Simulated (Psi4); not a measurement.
# CN (SMILES [C]#N) at UHF/3-21G, part 2 of 2

Psi4 1.11. The steps go on from the part before.

**3. The singlet cation, same level**

cn.xyz reads:

```xyz
2
CN
C      0.495600    -0.160400     0.255200
N     -0.495600     0.160400    -0.255200
```

job.py reads:

```python
import psi4

psi4.set_memory(1600000000)
psi4.set_num_threads(1)
psi4.core.set_output_file('psi4.out', False)

with open('cn.xyz') as f:
    atoms = ''.join(f.readlines()[2:])
geom = psi4.geometry('1 1\n' + atoms + 'symmetry c1\nno_reorient\nno_com')

psi4.set_options(dict(reference='rhf', puream=True, e_convergence=1e-09, d_convergence=1e-08, scf_type='pk'))

result, w = psi4.gradient('hf/3-21G', return_wfn=True)
psi4.oeprop(w, 'DIPOLE', 'MAYER_INDICES', 'MULLIKEN_CHARGES')
print('gradient / Eh bohr^-1')
print(result.np.round(6))
print(f'energy = {w.energy():.10f} Eh')
for k, v in sorted(psi4.core.scalar_variables().items()):
    print(f'{k:45s} {v:18.10f}')
```

The run is started by

```bash
python job.py
```

psi4.out:

```text
gradient() will perform analytic gradient computation.

   => Loading Basis Set <=

    Name: 3-21G
    Role: ORBITAL
    Keyword: BASIS

         ---------------------------------------------------------
                                   SCF
                              RHF Reference
                        1 Threads,   1525 MiB Core
         ---------------------------------------------------------

  ==> Geometry <==

    Molecular point group: c1
    Full point group: C_inf_v

    Geometry (in Angstrom), charge = 1, multiplicity = 1:

       Center              X                  Y                   Z               Mass
    ------------   -----------------  -----------------  -----------------  -----------------
         C            0.495600000000    -0.160400000000     0.255200000000    12.000000000000
         N           -0.495600000000     0.160400000000    -0.255200000000    14.003074004430

  Running in c1 symmetry.

  Rotational constants: A = ************  B =      1.92672  C =      1.92672 [cm^-1]
  Rotational constants: A = ************  B =  57761.74082  C =  57761.74082 [MHz]
  Nuclear repulsion =   19.157741572308012

  Charge       = 1
  Multiplicity = 1
  Electrons    = 12
  Nalpha       = 6
  Nbeta        = 6

  ==> Algorithm <==

  SCF Algorithm Type is PK.
  DIIS enabled.
  MOM disabled.
  Fractional occupation disabled.
  Guess Type is SAD.
  Energy threshold   = 1.00e-09
  Density threshold  = 1.00e-08
  Integral threshold = 1.00e-12

  ==> Primary Basis <==

  Basis Set: 3-21G
    Blend: 3-21G
    Number of shells: 10
    Number of basis functions: 18
    Number of Cartesian functions: 18
    Spherical Harmonics?: true
    Max angular momentum: 1

  ==> Integral Setup <==

  Using in-core PK algorithm.
   Calculation information:
      Number of atoms:                   2
      Number of AO shells:              10
      Number of primitives:             18
      Number of atomic orbitals:        18
      Number of basis functions:        18

      Integral cutoff                 1.00e-12
      Number of threads:                 1

  Performing in-core PK
  Using 29412 doubles for integral storage.
  We computed 1539 shell quartets total.
  Whereas there are 1540 unique shell quartets.

  ==> DiskJK: Disk-Based J/K Matrices <==

    J tasked:                  Yes
    K tasked:                  Yes
    wK tasked:                  No
    Memory [MiB]:             1144
    Schwarz Cutoff:          1E-12

  Minimum eigenvalue in the overlap matrix is 2.2549898001E-02.
  Reciprocal condition number of the overlap matrix is 7.3863867285E-03.
    Using symmetric orthogonalization.

  ==> Pre-Iterations <==

  SCF Guess: Superposition of Atomic Densities via on-the-fly atomic UHF (no occupation information).

   -------------------------
    Irrep   Nso     Nmo
   -------------------------
     A         18      18
   -------------------------
    Total      18      18
   -------------------------

  ==> Iterations <==

                        Total Energy        Delta E     RMS |[F,P]|

   @RHF iter SAD:   -90.78395618013522   -9.07840e+01   0.00000e+00
   @RHF iter   1:   -90.93353392802516   -1.49578e-01   2.87267e-02 DIIS/ADIIS
   @RHF iter   2:   -90.64044682081283    2.93087e-01   5.60486e-02 DIIS/ADIIS
   @RHF iter   3:   -91.08106765140201   -4.40621e-01   5.36679e-03 DIIS/ADIIS
   @RHF iter   4:   -91.08596505271630   -4.89740e-03   5.54817e-04 DIIS/ADIIS
   @RHF iter   5:   -91.08606729894798   -1.02246e-04   1.03465e-04 DIIS/ADIIS
   @RHF iter   6:   -91.08606965232782   -2.35338e-06   1.43893e-05 DIIS
   @RHF iter   7:   -91.08606986526745   -2.12940e-07   1.03795e-05 DIIS
   @RHF iter   8:   -91.08607012745641   -2.62189e-07   5.71394e-06 DIIS
   @RHF iter   9:   -91.08607016995538   -4.24990e-08   4.78020e-07 DIIS
   @RHF iter  10:   -91.08607017002186   -6.64784e-11   6.63117e-08 DIIS
   @RHF iter  11:   -91.08607017002549   -3.63798e-12   1.94882e-09 DIIS
  Energy and wave function converged.

  ==> Post-Iterations <==

    Orbital Energies [Eh]
    ---------------------

    Doubly Occupied:

       1A    -16.049131     2A    -11.817007     3A     -1.705511
       4A     -0.983043     5A     -0.927768     6A     -0.927768

    Virtual:

       7A     -0.535124     8A     -0.205807     9A     -0.205807
      10A      0.182683    11A      0.536928    12A      0.536928
      13A      0.659033    14A      0.923812    15A      1.040666
      16A      1.040666    17A      1.054742    18A      2.244940

    Final Occupation by Irrep:
              A
    DOCC [     6 ]
    NA   [     6 ]
    NB   [     6 ]

  @RHF Final Energy:   -91.08607017002549

   => Energetics <=

    Nuclear Repulsion Energy =             19.1577415723080122
    One-Electron Energy =                -155.6671680228436117
    Two-Electron Energy =                  45.4233562805101130
    Total Energy =                        -91.0860701700254936

Computation Completed

Properties will be evaluated at   0.000000,   0.000000,   0.000000 [a0]

Properties computed using the SCF density matrix

 Multipole Moments:

 ------------------------------------------------------------------------------------
     Multipole            Electronic (a.u.)      Nuclear  (a.u.)        Total (a.u.)
 ------------------------------------------------------------------------------------

 L = 1.  Multiply by 2.5417464519 to convert [e a0] to [Debye]
 Dipole X            :          1.8746309           -0.9365483            0.9380826
 Dipole Y            :         -0.6067207            0.3031121           -0.3036086
 Dipole Z            :          0.9653063           -0.4822581            0.4830482
 Magnitude           :                                                    1.0979584

 ------------------------------------------------------------------------------------

	total time  =          0 seconds =       0.00 minutes

         ------------------------------------------------------------
                                   SCF GRAD
         ------------------------------------------------------------

  ==> Geometry <==

    Molecular point group: c1
    Full point group: C_inf_v

    Geometry (in Angstrom), charge = 1, multiplicity = 1:

       Center              X                  Y                   Z               Mass
    ------------   -----------------  -----------------  -----------------  -----------------
         C            0.495600000000    -0.160400000000     0.255200000000    12.000000000000
         N           -0.495600000000     0.160400000000    -0.255200000000    14.003074004430

  Nuclear repulsion =   19.157741572308012

  ==> Basis Set <==

  Basis Set: 3-21G
    Blend: 3-21G
    Number of shells: 10
    Number of basis functions: 18
    Number of Cartesian functions: 18
    Spherical Harmonics?: true
    Max angular momentum: 1

  ==> DirectJKGrad: Integral-Direct SCF Gradients <==

    Gradient:                    1
    J tasked:                  Yes
    K tasked:                  Yes
    wK tasked:                  No
    Integrals threads:           1
    Schwarz Cutoff:          1E-12

  -Total Gradient:
     Atom            X                  Y                   Z
    ------   -----------------  -----------------  -----------------
       1       -0.017634820669     0.005707476262    -0.009080722830
       2        0.017634820669    -0.005707476262     0.009080722830

	total time  =          0 seconds =       0.00 minutes

Properties will be evaluated at   0.000000,   0.000000,   0.000000 [a0]
OEProp: No title given, name of density matrix used for the following properties is 'SCF density'

 Multipole Moments:

 ------------------------------------------------------------------------------------
     Multipole            Electronic (a.u.)      Nuclear  (a.u.)        Total (a.u.)
 ------------------------------------------------------------------------------------

 L = 1.  Multiply by 2.5417464519 to convert [e a0] to [Debye]
 Dipole X            :          1.8746309           -0.9365483            0.9380826
 Dipole Y            :         -0.6067207            0.3031121           -0.3036086
 Dipole Z            :          0.9653063           -0.4822581            0.4830482
 Magnitude           :                                                    1.0979584

 ------------------------------------------------------------------------------------
  Mulliken Charges: (a.u.)
   Center  Symbol    Alpha    Beta     Spin     Total
       1     C     2.51769  2.51769  0.00000  0.96462
       2     N     3.48231  3.48231  0.00000  0.03538

   Total alpha =  6.00000, Total beta =  6.00000, Total charge =  1.00000

  Mayer Bond Indices:

  Irrep: 1 Size: 2 x 2

                 1                   2

    1     0.00000000000000     3.06443230221483
    2     3.06443230221483     0.00000000000000

  Atomic Valences:

 #  #
 Irrep: 1
      1:    3.064432302214833
      2:    3.064432302214833
```

The script printed:

```text
gradient / Eh bohr^-1
[[-0.017635  0.005707 -0.009081]
 [ 0.017635 -0.005707  0.009081]]
energy = -91.0860701700 Eh
CURRENT ENERGY                                    -91.0860701700
CURRENT REFERENCE ENERGY                          -91.0860701700
DD SOLVATION ENERGY                                 0.0000000000
HF KINETIC ENERGY                                  90.6542088725
HF POTENTIAL ENERGY                              -181.7402790426
HF TOTAL ENERGY                                   -91.0860701700
HF VIRIAL RATIO                                     2.0047638306
NUCLEAR REPULSION ENERGY                           19.1577415723
ONE-ELECTRON ENERGY                              -155.6671680228
PCM POLARIZATION ENERGY                             0.0000000000
PE ENERGY                                           0.0000000000
SCF ITERATION ENERGY                              -91.0860701700
SCF ITERATIONS                                     11.0000000000
SCF TOTAL ENERGY                                  -91.0860701700
TWO-ELECTRON ENERGY                                45.4233562805
```

Run time: 0.92 s. Hardware: 1 thread of AMD EPYC 9R45 (Zen 5), shared host; peak memory 0.18 GiB.

**4. Outcome**

The summary covers parts 1 to 2.

At UHF/3-21G:

```
                                          quantity         value
                          doublet CN: total energy  -91.68416 Eh
                         doublet CN: dipole moment        2.11 D
    doublet CN: HOMO energy (highest over α and β)     -14.38 eV
     doublet CN: LUMO energy (lowest over α and β)       0.10 eV
                                  doublet CN: ⟨S²⟩         1.175
              doublet CN: largest force on an atom    1.699 eV/Å
                      singlet cation: total energy  -91.08607 Eh
                       singlet cation: HOMO energy     -25.25 eV
                       singlet cation: LUMO energy     -14.56 eV
                     singlet cation: HOMO–LUMO gap      10.68 eV
          singlet cation: largest force on an atom    1.061 eV/Å
vertical ionisation energy (to the singlet cation)     16.275 eV
```

In words: Removing an electron at fixed nuclei costs 16.27 eV (1570 kJ/mol). The largest force (doublet CN) is 1.70 eV/Å: the shape isn't a stationary point for this species at this level. Only the singlet of the ionised species was computed; a triplet could lie lower. ⟨S²⟩ (doublet CN) is 1.18 where a pure doublet has 0.75: the reference is spin-contaminated.
